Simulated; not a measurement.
`C=C(F)CS` + ethanol → `C=C(F)C(C)O` + CH₃SH  (formal exchange of groups at a C–C bond)

Program: an electronic-structure code. Geometries: PBE0-D4/def2-TZVP. ΔE: electronic, gas phase. CCSD(T)/CBS is the MP2 limit (def2-TZVPP, def2-QZVPP) plus CCSD(T) − MP2 in def2-TZVPP, frozen cores. This one scheme is used for every species. Functionals use def2-TZVPP. Each species was taken in one conformer, which may not be the lowest.

`C=C(F)CS`:

```xyz
10

C    -0.817    1.453   -0.273
C     0.140    0.554   -0.134
F     1.340    0.754   -0.708
C     0.090   -0.720    0.619
S     0.217   -2.193   -0.442
H    -0.655    2.354   -0.850
H    -1.781    1.291    0.188
H    -0.868   -0.808    1.130
H     0.882   -0.750    1.370
H     1.452   -1.935   -0.899
```

`CCO`:

Z-matrix (Å, degrees):
```
C
C 1 1.513
H 1 1.092 2 110.6
H 1 1.093 2 110.8 3 120.4
H 1 1.095 2 111.1 3 -120.1
O 2 1.413 1 112.9 3 56.8
H 2 1.099 1 110.2 3 -178.8
H 2 1.093 1 110.3 3 -60.9
H 6 0.961 2 108.2 1 58.8
```

`C=C(F)C(C)O`:

```xyz
13

C     0.907    0.415   -1.769
C    -0.091   -0.031   -1.031
F    -0.927   -0.969   -1.514
C    -0.468    0.376    0.364
C    -0.543   -0.825    1.293
O     0.390    1.374    0.859
H     1.547    1.194   -1.385
H     1.075    0.029   -2.766
H    -1.459    0.844    0.311
H     0.439   -1.302    1.377
H    -1.247   -1.570    0.921
H    -0.862   -0.501    2.284
H     1.239    0.965    1.056
```

CH₃SH:

```xyz
6

C    -0.471   -0.078   -0.116
S     0.893    0.746    0.734
H    -0.393    0.031   -1.197
H    -1.381    0.419    0.219
H    -0.532   -1.132    0.155
H     1.885    0.013    0.205
```

```tsv
species	PBE0 energy (Eh)
`C=C(F)CS`	-615.05886
`CCO`	-154.92408
`C=C(F)C(C)O`	-331.44818
CH₃SH	-438.53753
```

(1) Work out ΔE.

Largest T1 diagnostic among the species: 0.011.

Results:

(1) ΔE = (-331.44818) + (-438.53753) − (-615.05886) − (-154.92408) = -0.00277 Eh = -7.3 kJ/mol. CCSD(T)/CBS gives -8.8 kJ/mol.

Wall-clock times of runs on species here (6 to 13 atoms): PBE0-D4/def2-TZVPP single point (4 runs), 0.35 to 3.7 s each; PBE0-D4/def2-TZVP relaxation (4 runs), 2.7 to 44 s each; MP2/def2-QZVPP single point (3 runs), 15 to 39 s each; CCSD(T)/def2-TZVPP single point (4 runs), 1.4 s to 7.7 min each. They ran on 2 to 4 threads of Arm Neoverse V1 or Intel Xeon 6975P-C (where recorded). Some hosts were shared with other jobs. The program was a development build.
